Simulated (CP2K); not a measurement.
**A workflow on C2H3B (SMILES BC#C)**

We compute a geometry optimisation (GFN0-xTB), then the harmonic vibrations of C2H3B. 

The results are computed with CP2K 2026.2.

### Step 1. The structure to begin with

C2H3B has 6 atoms, charge 0, and is taken as a singlet. As SMILES, `BC#C`. All atoms were displaced at random from a relaxed shape. The run starts from this shape.

Bond lengths: B1–C2 1.429 Å, C2–C3 1.344 Å, B1–H4 1.171 Å, B1–H5 1.200 Å, C3–H6 0.977 Å. Angles: B1–C2–C3 178.9°, C2–B1–H4 120.9°, C2–B1–H5 122.3°, C2–C3–H6 174.1°, H4–B1–H5 116.2°.

### Step 2. A geometry optimisation at GFN0-xTB (run 1)

molecule.inp

```
&GLOBAL
  PROJECT_NAME molecule
  RUN_TYPE GEO_OPT
  PRINT_LEVEL LOW
&END

&FORCE_EVAL
  METHOD QUICKSTEP
  &DFT
    &QS
      METHOD XTB
      EPS_DEFAULT 1.0E-10
      &XTB
        GFN_TYPE 0
        CHECK_ATOMIC_CHARGES F
      &END
    &END
    # no periodic images
    &POISSON
      PERIODIC NONE
      POISSON_SOLVER ANALYTIC
    &END
    # self-consistent field
    &SCF
      SCF_GUESS ATOMIC
      EPS_SCF 1.0E-07
      MAX_SCF 150
      ADDED_MOS 8
      &DIAGONALIZATION
        ALGORITHM STANDARD
      &END
      &MIXING
        METHOD DIRECT_P_MIXING
        ALPHA 0.4
      &END
      &SMEAR ON
        METHOD FERMI_DIRAC
        ELECTRONIC_TEMPERATURE [K] 300
      &END
    &END
    # extra output
    &PRINT
      &MOMENTS
        PERIODIC F
        REFERENCE COM
        MAX_MOMENT 1
      &END
      &MULLIKEN OFF
      &END
      &HIRSHFELD OFF
      &END
    &END
  &END
  # atoms, cell and kinds
  &SUBSYS
    # box in angstrom
    &CELL
      ABC 11.7 11.4 9.8
      PERIODIC NONE
    &END
    &COORD
      B     -0.805055     0.644582    -0.452318
      C      0.222432    -0.191371     0.082927
      C      1.196448    -0.982846     0.563489
      H     -1.737595     0.183048    -0.990210
      H     -0.843467     1.826055    -0.245502
      H      1.961820    -1.525821     0.835801
    &END
    &TOPOLOGY
      &CENTER_COORDINATES
      &END
    &END
  &END
&END

# ionic moves
&MOTION
  &GEO_OPT
    OPTIMIZER BFGS
    MAX_ITER 100
    MAX_FORCE 1.0E-04
    RMS_FORCE 6.7E-05
  &END
  # extra output
  &PRINT
    &TRAJECTORY
      &EACH
        GEO_OPT 1
      &END
    &END
    &FORCES ON
      &EACH
        GEO_OPT 1
      &END
    &END
    &RESTART OFF
    &END
    &RESTART_HISTORY OFF
    &END
  &END
&END
```

Launch:

```console
OMP_NUM_THREADS=1 cp2k.psmp -i molecule.inp -o molecule.out
```

What it wrote:

```text
CP2K| version string:                                       CP2K version 2026.2
[...]
 GLOBAL| Method name                                                        CP2K
[...]
 GLOBAL| Run type                                                        GEO_OPT
[...]
                             - Atoms:                                          6
[...]
                             - Spherical basis functions:                     18
[...]
 Number of electrons:                                                         14
[...]
 ENERGY| Total FORCE_EVAL ( QS ) energy [hartree]             -7.139090126628553
[...]
 OPT| Step number                                                              0
[...]
 OPT| Total energy [hartree]                                       -7.1390901266
[...]
 OPT| Step number                                                              8
[...]
 OPT| Total energy [hartree]                                       -7.1751556294
[...]
 OPT| Step number                                                              9
[...]
 OPT| Total energy [hartree]                                       -7.1751557906
[...]
 ***                    GEOMETRY OPTIMIZATION COMPLETED                      ***
[...]
  Fermi energy:                                                -0.32219819186896
[...]
 TB_DIPOLE| Moment [Debye]         -0.07158393       0.05594066      -0.03311602
 TB_DIPOLE| Derivative [a.u.]       0.00000000       0.00000000       0.00000000
 ENERGY| Total FORCE_EVAL ( QS ) energy [hartree]             -7.175155790646730
[...]
```

It took 1.5 s on 1 thread of Intel Xeon Platinum 8259CL at 2.50GHz (Skylake/Cascade Lake), shared host; peak memory 0.19 GiB.

Step by step:

| step | energy from the first frame kept (eV) | largest force (eV/Å) |
| --- | --- | --- |
| 1 | 0.0000 | 2.3690 |
| 2 | -0.0310 | 0.9618 |
| 3 | -0.0371 | 0.1235 |
| 4 | -0.0374 | 0.0395 |
| 5 | -0.0374 | 0.0060 |
| 6 | -0.0375 | 0.0073 |
| 7 | -0.0375 | 0.0108 |
| 8 | -0.0375 | 0.0096 |
| 9 | -0.0375 | 0.0039 |
| 10 | -0.0375 | 0.0039 |

After the run. Bond lengths: B1–C2 1.496 Å, C2–C3 1.205 Å, B1–H4 1.174 Å, B1–H5 1.174 Å, C3–H6 1.062 Å. Angles: B1–C2–C3 179.9°, C2–B1–H4 119.4°, C2–B1–H5 119.4°, C2–C3–H6 180.0°, H4–B1–H5 121.2°.

### Step 3. The harmonic vibrations at GFN0-xTB (run 2)

molecule.xyz

```xyz
6

B      4.897268     6.199560     4.555712
C      6.005232     5.333355     5.065804
C      6.896876     4.634903     5.477264
H      4.003140     5.708515     3.973693
H      4.936989     7.358033     4.744779
H      7.682376     4.018589     5.840150
```

calc.py

```python
import numpy as np
from ase.io import read
from ase.calculators.cp2k import CP2K
from ase.vibrations import Vibrations
from ase.thermochemistry import IdealGasThermo

atoms = read("molecule.xyz")
atoms.set_cell([11.7, 11.3, 9.9])
atoms.center()
template = """
&FORCE_EVAL
  METHOD Quickstep
  &DFT
    CHARGE 0
    MULTIPLICITY 1
    &QS
      METHOD XTB
      EPS_DEFAULT 1.0E-10
      &XTB
        GFN_TYPE 0
        CHECK_ATOMIC_CHARGES F
      &END XTB
    &END QS
    &POISSON
      PERIODIC NONE
      POISSON_SOLVER ANALYTIC
    &END POISSON
    &SCF
      SCF_GUESS ATOMIC
      EPS_SCF 1.0E-08
      MAX_SCF 150
      ADDED_MOS 8
      &DIAGONALIZATION
        ALGORITHM STANDARD
      &END DIAGONALIZATION
      &MIXING
        METHOD DIRECT_P_MIXING
        ALPHA 0.4
      &END MIXING
      &SMEAR ON
        METHOD FERMI_DIRAC
        ELECTRONIC_TEMPERATURE [K] 300
      &END SMEAR
    &END SCF
    &PRINT
      &MOMENTS
        PERIODIC F
        REFERENCE COM
        MAX_MOMENT 1
      &END MOMENTS
      &MULLIKEN OFF
      &END MULLIKEN
      &HIRSHFELD OFF
      &END HIRSHFELD
    &END PRINT
  &END DFT
  &SUBSYS
  &END SUBSYS
&END FORCE_EVAL
"""
cp2k = CP2K(command="cp2k.psmp -s", label="calc", inp=template, basis_set=None, basis_set_file=None, potential_file=None, pseudo_potential=None, xc=None, cutoff=None, max_scf=None, charge=None, uks=False,
            force_eval_method=None, print_level="LOW", poisson_solver=None, stress_tensor=False)
atoms.calc = cp2k
energy = atoms.get_potential_energy()
print(f"energy {energy:.6f} eV")
vib = Vibrations(atoms, delta=0.02)
vib.run()
vib.summary()
modes = vib.get_energies()[-12:]
thermo = IdealGasThermo(vib_energies=modes, potentialenergy=energy, atoms=atoms, geometry="nonlinear", symmetrynumber=2, spin=0, ignore_imag_modes=True)
thermo.get_gibbs_energy(temperature=500, pressure=101325.0)
```

Launch:

```console
OMP_NUM_THREADS=1 python calc.py
```

What it wrote:

```text
energy -195.245918 eV
---------------------
  #    meV     cm^-1
---------------------
  0    4.1i     33.2i
  1    3.0i     24.6i
  2    1.4i     11.3i
  3    0.0       0.1
  4    0.1       0.5
  5    0.1       0.7
  6   25.3     203.8
  7   26.9     217.0
  8   77.1     622.0
  9   82.3     664.0
 10   92.3     744.2
 11  102.8     828.9
 12  123.3     994.4
 13  151.1    1218.7
 14  270.9    2184.9
 15  303.7    2449.6
 16  305.3    2462.7
 17  415.2    3349.0
---------------------
Zero-point energy: 0.988 eV
Enthalpy components at T = 500.00 K:
===============================
Enthalpy components at T = 500.00 K:
===============================
E_pot               -195.246 eV
E_ZPE                  0.988 eV
Cv_trans (0->T)        0.065 eV
Cv_rot (0->T)          0.065 eV
Cv_vib (0->T)          0.128 eV
-------------------------------
U                   -194.000 eV
===============================
(C_v -> C_p)           0.043 eV
-------------------------------
H                   -193.957 eV
===============================

Entropy components at T = 500.00 K and P = 101325.0 Pa:
=================================================
{"":15s}{"S":13s}     {"T*S:13s}
S_trans (1 bar)    0.0017093 eV/K        0.855 eV
S_rot              0.0008893 eV/K        0.445 eV
S_elec             0.0000000 eV/K        0.000 eV
S_vib              0.0004495 eV/K        0.225 eV
S (1 bar -> P)    -0.0000011 eV/K       -0.001 eV
-------------------------------------------------
S                  0.0030470 eV/K        1.524 eV
=================================================

Free energy components at T = 500.00 K and P = 101325.0 Pa:
=======================
    H       -193.957 eV
 -T*S         -1.524 eV
-----------------------
    G       -195.481 eV
=======================
```

calc.out:

```text
CP2K| version string:                                       CP2K version 2026.2
 CP2K| Input file name                                                  calc.inp

 GLOBAL| Basis set file name                                           BASIS_SET
 GLOBAL| Potential file name                                           POTENTIAL
 GLOBAL| Coordinate file name                                      __STD_INPUT__
 GLOBAL| Method name                                                        CP2K
 GLOBAL| Project name                                                       calc
 GLOBAL| Run type                                                   ENERGY_FORCE
 GLOBAL| FFT library                                                       FFTW3
 GLOBAL| Diagonalization library                                       ScaLAPACK
 GLOBAL| Global print level                                                  LOW
 GLOBAL| Total number of message passing processes                             1
 GLOBAL| Number of threads for this process                                    1
 GLOBAL| CPU model name           Intel(R) Xeon(R) Platinum 8259CL CPU @ 2.50GHz

 GENERATE|  Preliminary Number of Bonds generated:                             0
 GENERATE|  Achieved consistency in connectivity generation.

 *** WARNING in qs_kind_types.F:2330 :: Information provided in the input ***
 *** file regarding BASIS for KIND <B> will be ignored!                   ***

 *** WARNING in qs_kind_types.F:2330 :: Information provided in the input ***
 *** file regarding BASIS for KIND <C> will be ignored!                   ***

 *** WARNING in qs_kind_types.F:2330 :: Information provided in the input ***
 *** file regarding BASIS for KIND <H> will be ignored!                   ***

 TOTAL NUMBERS AND MAXIMUM NUMBERS

[... 29 lines left out ...]
  Core Hamiltonian energy:                                     -7.32932842202553
[... 13 lines left out ...]
 TB_DIPOLE| Derivative [a.u.]       0.00000000       0.00000000       0.00000000
[... 29 lines left out ...]
 TB_DIPOLE| Moment [Debye]         -0.25722240       0.09356341      -0.08268910
[... 29 lines left out ...]
 TB_DIPOLE| Moment [a.u.]           0.04490022       0.00709816       0.00671344
[... 29 lines left out ...]
 TB_DIPOLE| Ref. Point [Bohr]      11.22848792      10.09868763       9.59366071
[... 29 lines left out ...]
 TB_DIPOLE| Dipole type                                             non-periodic
[... 28 lines left out ...]
  Total energy:                                                -7.17505221359050
[... 28 lines left out ...]
  Fermi energy:                                                -0.32263562338428
[... 29 lines left out ...]
  Electronic entropic energy:                                  -0.00000000000000
[... 29 lines left out ...]
  Dispersion energy:                                           -0.00082638848191
[... 29 lines left out ...]
  Charge equilibration energy:                                 -0.01167125237001
[... 29 lines left out ...]
  SRB Correction energy:                                       -0.01285168402884
[... 29 lines left out ...]
  Repulsive potential energy:                                   0.16324545381304
[... 29 lines left out ...]
  Core Hamiltonian energy:                                     -7.33264010558102
[... 13 lines left out ...]
 TB_DIPOLE| Derivative [a.u.]       0.00000000       0.00000000       0.00000000
[... 3 lines left out ...]
 ENERGY| Total FORCE_EVAL ( QS ) energy [hartree]             -7.175027408383811
 EEQ| Molecular solver time[s]                                             0.000

 Extrapolation method: ASPC

 Number of electrons:                                                         14
 Number of occupied orbitals:                                                  7
 Number of molecular orbitals:                                                15

 Number of orbital functions:                                                 18
 Number of independent orbital functions:                                     18

 Diagonalization                       Time:      0.00             -7.1745906366
  Core Hamiltonian energy:                                     -7.33642923314351
  Repulsive potential energy:                                   0.17420852749722
  SRB Correction energy:                                       -0.01289583091438
  Charge equilibration energy:                                 -0.01154251712624
  Dispersion energy:                                           -0.00082741386715
  Electronic entropic energy:                                  -0.00000000000000
  Fermi energy:                                                -0.32057628106600

  Total energy:                                                -7.17459063663968

 TB_DIPOLE| Dipole type                                             non-periodic
 TB_DIPOLE| Ref. Point [Bohr]      11.21649679      10.10948101       9.59366071
 TB_DIPOLE| Moment [a.u.]          -0.04023823       0.03080137      -0.01819220
 TB_DIPOLE| Moment [Debye]         -0.10227538       0.07828927      -0.04623995
 TB_DIPOLE| Derivative [a.u.]       0.00000000       0.00000000       0.00000000
 EEQ| Molecular solver time[s]                                             0.000
 EEQ| Molecular solver time[s]                                             0.000

 ENERGY| Total FORCE_EVAL ( QS ) energy [hartree]             -7.174590636639682
 EEQ| Molecular solver time[s]                                             0.000

 Extrapolation method: ASPC

 Number of electrons:                                                         14
 Number of occupied orbitals:                                                  7
 Number of molecular orbitals:                                                15

 Number of orbital functio
```

It took 4.2 s on 1 thread of Intel Xeon Platinum 8259CL at 2.50GHz (Skylake/Cascade Lake), shared host; peak memory 0.19 GiB.

### Step 4. Summary of results

| quantity | value |
| --- | --- |
| run 1, GFN0-xTB: total energy at the end | -7.17516 Eh |
| run 1, GFN0-xTB: dipole moment (from atomic charges alone) | 0.10 D |
| run 1, GFN0-xTB: dispersion energy | -2.17 kJ/mol |
| run 2, GFN0-xTB: lowest harmonic wavenumber | 204 cm⁻¹ |
| run 2, GFN0-xTB: highest harmonic wavenumber | 3349 cm⁻¹ |
| run 2, GFN0-xTB: zero-point energy | 95.3 kJ/mol |
| run 2, GFN0-xTB: ideal-gas entropy at 500 K (symmetry number 2 as used) | 70.3 cal/(mol K) |

**Reading.** The dipole (run 1, GFN0-xTB) comes from point charges on the atoms alone, without atomic dipoles, so it is partial. The optimisation (run 1, GFN0-xTB) took 9 steps and changed the energy by -0.981 eV. All 12 modes (run 2, GFN0-xTB) are real, so the shape is a minimum at this level.
